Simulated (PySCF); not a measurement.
# CCSDT/STO-3G run of N2H4 (hydrazine)

Aim: the vertical ionisation energy of N2H4 (hydrazine) at CCSDT/STO-3G, from 2 runs. The job is set up through a Python script.

Program for the calculation: PySCF 2.14.0.

5 further runs of the same task are left out: 5 set aside as unsound or not needed.

**1. The molecule**

The species is N2H4 (6 atoms), meant as a singlet with charge 0. SMILES: `NN`. Geometry: relaxed at PBE0-D4/def2-TZVP. This is one conformer, not always the lowest.

Bond lengths: N1–N2 1.415 Å, N1–H3 1.014 Å, N1–H4 1.011 Å, N2–H5 1.014 Å, N2–H6 1.011 Å. Angles: N1–N2–H5 112.7°, N1–N2–H6 108.2°, N2–N1–H3 112.7°, N2–N1–H4 108.2°, H5–N2–H6 108.3°, H3–N1–H4 108.3°.

**2. A single-point energy at CCSDT/STO-3G**

mol.xyz reads:

```xyz
6
H4N2
N     -0.135100    -0.701700     0.195900
N      0.447300     0.583800     0.089900
H     -1.076200    -0.737600    -0.180500
H      0.438700    -1.352200    -0.322700
H      0.103900     1.104700    -0.709700
H      0.221500     1.102900     0.927100
```

calc.py reads:

```python
from pyscf import gto, cc

mol = gto.M(
    atom='mol.xyz',
    basis='sto-3g',
    verbose=3,
    charge=0,
    max_memory=1860,
)

mf = mol.RHF()
mf.conv_tol = 1e-10
mf.kernel()
if not mf.converged:
    mf = mf.newton().run(mf.mo_coeff, mf.mo_occ)

mycc = cc.CCSDT(mf, frozen=2)
mycc.kernel()
etot = mycc.e_tot
print(f'total energy: {etot:.8f} hartree')
```

On the command line:

```sh
$ OMP_NUM_THREADS=1 python calc.py
```

The log of the run:

```text
converged SCF energy = -109.743509956463
_make_eris_incore_RCCSDT

WARN: A large `blksize` is being used, which may cause large memory consumption
      for storing contraction intermediates. If memory is sufficient, consider using
      `pyscf.cc.rccsdt_highm.RCCSDT` instead.

RCCSDT converged
E(RCCSDT) = -109.8620383243914   E_corr = -0.1185283679285167
E_corr(same-spin) = -0.00694273558914468
E_corr(oppo-spin) = -0.111585632339372
total energy: -109.86203832 hartree
```

Wall time 1.1 s (1 thread of Arm Neoverse V1, shared host); peak memory 0.12 GiB.

**3. The doublet cation**

input.py reads:

```python
from pyscf import gto, scf, cc

mol = gto.M(
    atom='''
N     -0.135100    -0.701700     0.195900
N      0.447300     0.583800     0.089900
H     -1.076200    -0.737600    -0.180500
H      0.438700    -1.352200    -0.322700
H      0.103900     1.104700    -0.709700
H      0.221500     1.102900     0.927100
''',
    max_memory=1860,
    spin=1,
    charge=1,
    verbose=3,
    basis='sto-3g',
)

calc0 = scf.UHF(mol)
calc0.conv_tol = 1e-10
calc0.kernel()
if not calc0.converged:
    calc0 = calc0.newton().run(calc0.mo_coeff, calc0.mo_occ)

mycc = cc.CCSDT(calc0, frozen=2)
mycc.kernel()
energy = mycc.e_tot
print(f'total energy: {energy:.8f} hartree')
```

On the command line:

```sh
$ OMP_NUM_THREADS=1 python input.py
```

The log of the run:

```text
converged SCF energy = -109.453806246876  <S^2> = 0.7762301  2S+1 = 2.0260603
_make_eris_incore_UCCSDT

WARN: A large `blksize_v_aaa` is being used, which may cause large memory consumption
      for storing contraction intermediates. If memory is sufficient, consider using
      `pyscf.cc.uccsdt_highm.UCCSDT` instead.

WARN: A large `blksize_v_aab` is being used, which may cause large memory consumption
      for storing contraction intermediates. If memory is sufficient, consider using
      `pyscf.cc.uccsdt_highm.UCCSDT` instead.

UCCSDT converged
E(UCCSDT) = -109.596047460949   E_corr = -0.1422412140731066
E_corr(same-spin) = -0.0177353110850784
E_corr(oppo-spin) = -0.124505902988028
total energy: -109.59604746 hartree
```

Run time: 2.1 s. Hardware: 1 thread of Arm Neoverse V1, shared host; peak memory 0.1 GiB.

**4. What came out**

At CCSDT/STO-3G, 2 core orbitals frozen:

| quantity | value |
| --- | --- |
| singlet N2H4: total energy | -109.86204 Eh |
| singlet N2H4: dipole moment (Hartree–Fock density) | 2.08 D |
| singlet N2H4: HOMO energy (Hartree–Fock orbitals) | -9.14 eV |
| singlet N2H4: LUMO energy (Hartree–Fock orbitals) | 16.54 eV |
| singlet N2H4: HOMO–LUMO gap (Hartree–Fock orbitals) | 25.68 eV |
| singlet N2H4: correlation energy (2 core orbitals frozen) | -118.5 mEh |
| singlet N2H4: T1 diagnostic | 0.005 |
| doublet cation: total energy | -109.59605 Eh |
| doublet cation: HOMO energy (Hartree–Fock orbitals) (highest over α and β) | -16.67 eV |
| doublet cation: LUMO energy (Hartree–Fock orbitals) (lowest over α and β) | -6.53 eV |
| doublet cation: correlation energy (2 core orbitals frozen) | -142.2 mEh |
| doublet cation: ⟨S²⟩ of the reference determinant | 0.776 |
| doublet cation: T1 diagnostic | 0.020 |
| vertical ionisation energy (to the doublet cation) | 7.238 eV |

**Reading.** Removing an electron at fixed nuclei costs 7.24 eV (167 kcal/mol). In a minimal basis such a difference can be off by several eV, whatever the method. Mulliken charges (singlet N2H4) of the mean-field density run from -0.33 on N1 to +0.17 on H4; they depend strongly on the basis. Mulliken charges (doublet cation) of the mean-field density run from -0.14 on N2 to +0.33 on H4; they depend strongly on the basis.
